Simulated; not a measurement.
Molecule: molecular fluorine, F₂, charge 0, multiplicity 1. SMILES: FF
Structure (B3LYP-D3(BJ)/def2-TZVP minimum search):
```
F
F 1 1.3965
```

Quantity: vertical triplet-singlet gap (E(triplet) - E(singlet); each state is the SCF solution reached for its spin; for the triplet the Hartree-Fock reference of the coupled-cluster rows is unstable and T1 is 0.018; for the singlet the Hartree-Fock reference is unstable and T1 is 0.012), in kcal/mol. Conventions: valence correlation only, UHF/UKS for unpaired electrons, spin-orbit terms neglected. No relativistic terms. The RI-MP2 triplet is built on a different, lower and stable UHF solution (⟨S²⟩ 2.02, against 2.05 in the coupled-cluster rows), so that row differs from them in its reference as well as in its treatment of correlation.

```
level                program  vertical triplet-singlet gap (kcal/mol)
-------------------  -------  ---------------------------------------
r2SCAN/def2-TZVPD    unnamed                                     69.5
wB97M-V/def2-TZVPD   unnamed                                     77.5
RI-MP2/def2-TZVPPD   unnamed                                    104.7
CCSD/def2-SVPD       unnamed                               (withheld)
CCSD(T)/def2-SVPD    unnamed                               (withheld)
CCSD(T)/def2-QZVPPD  unnamed                                     83.3
```

Fill in the missing entries.


- CCSD/def2-SVPD, vertical triplet-singlet gap (kcal/mol): 81.0
- CCSD(T)/def2-SVPD, vertical triplet-singlet gap (kcal/mol): 81.5
